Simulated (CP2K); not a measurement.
# BHF2 (SMILES FBF) at PBE/DZVP-MOLOPT-SR-GTH (core potential)

What is the vertical ionisation energy of BHF2 at PBE/DZVP-MOLOPT-SR-GTH (core potential)? 

The results are computed with CP2K 2026.2.

3 further runs of the same task are left out: 3 set aside as unsound or not needed.

## 1. The structure to begin with

BHF2: 4 atoms, total charge 0, spin state singlet. SMILES: `FBF`. Geometry: relaxed at PBE0-D4/def2-TZVP.

Bond lengths: F1–B2 1.313 Å, B2–F3 1.313 Å, B2–H4 1.191 Å. Angles: F1–B2–F3 118.1°, F1–B2–H4 121.0°, F3–B2–H4 121.0°.

## 2. A single-point energy at PBE/DZVP-MOLOPT-SR-GTH (core potential)

gas.inp

```
&GLOBAL
    PROJECT gas
    RUN_TYPE ENERGY
    PRINT_LEVEL MEDIUM
&END GLOBAL
&FORCE_EVAL
    METHOD Quickstep
    &DFT
        BASIS_SET_FILE_NAME BASIS_MOLOPT
        POTENTIAL_FILE_NAME GTH_POTENTIALS
        # Quickstep
        &QS
            METHOD GPW
            EPS_DEFAULT 1.0E-10
        &END QS
        # plane-wave cutoff in Ry
        &MGRID
            CUTOFF 400
            REL_CUTOFF 50
            NGRIDS 4
        &END MGRID
        &POISSON
            PERIODIC NONE
            POISSON_SOLVER MULTIPOLE
        &END POISSON
        &SCF
            SCF_GUESS ATOMIC
            EPS_SCF 1.0E-06
            MAX_SCF 80
            ADDED_MOS 5
            &DIAGONALIZATION
                ALGORITHM STANDARD
            &END DIAGONALIZATION
            &MIXING
                METHOD DIRECT_P_MIXING
                ALPHA 0.4
            &END MIXING
        &END SCF
        &XC
            &XC_FUNCTIONAL PBE
            &END XC_FUNCTIONAL
        &END XC
        # extra output
        &PRINT
            &MOMENTS
                PERIODIC F
                REFERENCE COM
                MAX_MOMENT 1
            &END MOMENTS
            &MO ON
                ENERGIES T
                OCCUPATION_NUMBERS T
                NDIGITS 6
                &EACH
                    QS_SCF 0
                &END EACH
                ADD_LAST NUMERIC
            &END MO
            &HIRSHFELD OFF
            &END HIRSHFELD
        &END PRINT
    &END DFT
    &SUBSYS
        &CELL
            ABC 9.2 8.5 8.2
            PERIODIC NONE
        &END CELL
        &COORD
            F      5.724850     4.919850     3.569750
            B      4.568650     4.431950     3.956850
            F      3.475150     4.991650     3.492750
            H      4.513550     3.508350     4.707250
        &END COORD
        &KIND F
            BASIS_SET DZVP-MOLOPT-SR-GTH-q7
            POTENTIAL GTH-PBE-q7
        &END KIND
        &KIND B
            BASIS_SET DZVP-MOLOPT-SR-GTH-q3
            POTENTIAL GTH-PBE-q3
        &END KIND
        &KIND H
            BASIS_SET DZVP-MOLOPT-SR-GTH-q1
            POTENTIAL GTH-PBE-q1
        &END KIND
    &END SUBSYS
&END FORCE_EVAL
```

Command:

```bash
OMP_NUM_THREADS=1 cp2k.psmp -i gas.inp -o gas.out
```

Log (excerpt; [...] marks lines left out):

```text
CP2K| version string:                                       CP2K version 2026.2
[...]
 GLOBAL| Method name                                                        CP2K
[...]
 GLOBAL| Run type                                                         ENERGY
[...]
 DFT| Spin restricted Kohn-Sham (RKS) calculation                            RKS
 DFT| Multiplicity                                                             1
[...]
 DFT| Charge                                                                   0
[...]
 FUNCTIONAL| PBE:
 QS| Method:                                                                 GPW
[...]
 QS| Density cutoff [a.u.]:                                                200.0
[...]
 QS| Relative density cutoff [a.u.]:                                        25.0
[...]
                             - Atoms:                                          4
[...]
                             - Spherical basis functions:                     44
[...]
 Number of electrons:                                                         18
[...]
     1 P_Mix/Diag. 0.40E+00    0.7     1.31587039       -51.7516245231 -5.18E+01
[...]
    12 DIIS/Diag.  0.13E-05    0.7     0.00000035       -52.0016868214 -6.15E-12
  *** SCF run converged in    12 steps ***
[...]
  Overlap energy of the core charge distribution:               0.00000396451143
  Self energy of the core charge distribution:               -136.09477838729009
  Core Hamiltonian energy:                                     38.85354221568407
  Hartree energy:                                              56.01393978130506
  Exchange-correlation energy:                                -10.77439439558223
  Total energy:                                               -52.00168682137179
[...]
                     Mulliken Population Analysis
 #  Atom  Element  Kind  Atomic population                           Net charge
       1     F        1          7.170527                             -0.170527
       2     B        2          2.731692                              0.268308
       3     F        1          7.170443                             -0.170443
       4     H        3          0.927338                              0.072662
 # Total charge                             18.000000                 -0.000000
[...]
  Dipole moment [Debye]
    X= -0.3831557E-01 Y= -0.6360893E+00 Z=  0.5171417E+00  Total=      0.8206785
 ENERGY| Total FORCE_EVAL ( QS ) energy [hartree]            -52.001686821371791
[...]
```

It took 9.9 s on 1 thread of Arm Neoverse V1, shared host; peak memory 0.58 GiB.

## 3. The doublet cation at the same level

calc.inp

```
&GLOBAL
 PROJECT calc
 RUN_TYPE ENERGY
 PRINT_LEVEL MEDIUM
&END GLOBAL
&FORCE_EVAL
 METHOD Quickstep
 &DFT
  BASIS_SET_FILE_NAME BASIS_MOLOPT
  POTENTIAL_FILE_NAME GTH_POTENTIALS
  CHARGE 1
  MULTIPLICITY 2
  LSD T
  &QS
   METHOD GPW
   EPS_DEFAULT 1.0E-10
  &END QS
  &MGRID
   CUTOFF 400
   REL_CUTOFF 50
   NGRIDS 4
  &END MGRID
  &POISSON
   PERIODIC NONE
   POISSON_SOLVER MULTIPOLE
  &END POISSON
  &SCF
   SCF_GUESS ATOMIC
   EPS_SCF 1.0E-06
   MAX_SCF 50
   &OT ON
    MINIMIZER DIIS
    PRECONDITIONER FULL_SINGLE_INVERSE
   &END OT
   &OUTER_SCF
    EPS_SCF 1.0E-06
    MAX_SCF 5
   &END OUTER_SCF
  &END SCF
  &XC
   &XC_FUNCTIONAL PBE
   &END XC_FUNCTIONAL
  &END XC
  &PRINT
   &MOMENTS
    PERIODIC F
    REFERENCE COM
    MAX_MOMENT 1
   &END MOMENTS
   &MO_CUBES
    NLUMO 3
    NHOMO -1
    WRITE_CUBE F
   &END MO_CUBES
   &HIRSHFELD OFF
   &END HIRSHFELD
  &END PRINT
 &END DFT
 &SUBSYS
  &CELL
   ABC [angstrom] 9.2 8.5 8.2
   PERIODIC NONE
  &END CELL
  &COORD
   F      5.724850     4.919850     3.569750
   B      4.568650     4.431950     3.956850
   F      3.475150     4.991650     3.492750
   H      4.513550     3.508350     4.707250
  &END COORD
  &KIND F
   BASIS_SET DZVP-MOLOPT-SR-GTH-q7
   POTENTIAL GTH-PBE-q7
  &END KIND
  &KIND B
   BASIS_SET DZVP-MOLOPT-SR-GTH-q3
   POTENTIAL GTH-PBE-q3
  &END KIND
  &KIND H
   BASIS_SET DZVP-MOLOPT-SR-GTH-q1
   POTENTIAL GTH-PBE-q1
  &END KIND
 &END SUBSYS
&END FORCE_EVAL
```

Command:

```bash
OMP_NUM_THREADS=1 cp2k.psmp -i calc.inp > calc.out 2>&1
```

Log (excerpt; [...] marks lines left out):

```text
CP2K| version string:                                       CP2K version 2026.2
[...]
 GLOBAL| Method name                                                        CP2K
[...]
 GLOBAL| Run type                                                         ENERGY
[...]
 DFT| Spin unrestricted (spin-polarized) Kohn-Sham calculation               UKS
 DFT| Multiplicity                                                             2
[...]
 DFT| Charge                                                                   1
[...]
 FUNCTIONAL| PBE:
 QS| Method:                                                                 GPW
[...]
 QS| Density cutoff [a.u.]:                                                200.0
[...]
 QS| Relative density cutoff [a.u.]:                                        25.0
[...]
                             - Atoms:                                          4
[...]
                             - Spherical basis functions:                     44
[...]
 Number of electrons:                                                          9
[...]
     1 OT DIIS     0.80E-01    1.3     0.15936448       -49.9317388612 -4.99E+01
[...]
     6 OT DIIS     0.80E-01    1.2     0.00000065       -51.5049581160 -3.39E-10
  *** SCF run converged in     6 steps ***
[...]
  Overlap energy of the core charge distribution:               0.00000396451143
  Self energy of the core charge distribution:               -136.09477838729009
  Core Hamiltonian energy:                                     38.25583985979635
  Hartree energy:                                              56.69335970309272
  Exchange-correlation energy:                                -10.35938325610284
  Total energy:                                               -51.50495811599245
[...]
                     Mulliken Population Analysis
 #  Atom  Element  Kind  Atomic population (alpha,beta) Net charge  Spin moment
       1     F        1         3.603607     3.332007     0.064386     0.271600
       2     B        2         1.232057     1.110741     0.657202     0.121316
       3     F        1         3.603541     3.332173     0.064285     0.271368
       4     H        3         0.560795     0.225078     0.214127     0.335717
 # Total charge and spin        9.000000     8.000000     1.000000     1.000000
[...]
 HOMO - LUMO gap [eV] :    0.857890
 ENERGY| Total FORCE_EVAL ( QS ) energy [hartree]            -51.504958115992451
[...]
```

It took 74 s on 1 thread of Arm Neoverse V1, shared host; peak memory 0.72 GiB.

## 4. Outcome

At PBE/DZVP-MOLOPT-SR-GTH (core potential):

| quantity | value |
| --- | --- |
| singlet BHF2: total energy | -52.00169 Eh |
| singlet BHF2: dipole moment | 0.82 D |
| singlet BHF2: HOMO energy | -9.07 eV |
| singlet BHF2: LUMO energy | -1.32 eV |
| singlet BHF2: HOMO–LUMO gap | 7.76 eV |
| doublet cation: total energy | -51.50496 Eh |
| doublet cation: HOMO energy (highest over α and β) | -18.78 eV |
| doublet cation: LUMO energy (lowest over α and β) | -17.92 eV |
| doublet cation: ⟨S²⟩ | 0.753 |
| vertical ionisation energy (to the doublet cation) | 13.517 eV |

In words: The vertical ionisation energy comes to 13.52 eV (1304 kJ/mol). −ε(HOMO) before ionisation, 9.07 eV, is 4.44 eV below this ionisation energy.
